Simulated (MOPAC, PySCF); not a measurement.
Noncovalent pair: CH2O (SMILES C=O) (first 4 atoms) with CH2O (SMILES C=O); geometry from B3LYP-D3(BJ)/def2-TZVP, rigid monomers moved along the line of their centres of mass till C1···O6 is 2.41 Å.
(charge 0, multiplicity 1):
```xyz
8

C      0.43441    -0.15438    -0.13976
O     -0.14454     0.89753    -0.22197
H     -0.10029    -1.12087    -0.13962
H      1.53565    -0.21591    -0.08095
C     -0.08043     0.61175     2.59506
O      0.48623    -0.39487     2.26073
H     -0.24446     0.85113     3.66139
H     -0.45857     1.33559     1.85156
```

Monomers are frozen at their geometry in the pair; levels with a basis set take the counterpoise correction. Rows marked so take none.

Rows in 3-21G, STO-3G carry no dispersion term and start afresh at each structure. The state reached by PM6, PM7 isn't checked; PM7 holds dispersion and hydrogen-bond terms.

The values were computed with MOPAC for PM6, PM7 (differences of heats of formation); PySCF for 3-21G rows, STO-3G rows. Values without a source in brackets are computed.

One of these levels gives -3.52 kcal/mol for the interaction energy. Which one is it?
A) PM7
B) PM6
C) HF/3-21G (no counterpoise)
D) HF/STO-3G (no counterpoise)

A, PM7. The others give -3.87 (PM6), 2.51 (HF/STO-3G (no counterpoise)), -4.26 (HF/3-21G (no counterpoise))
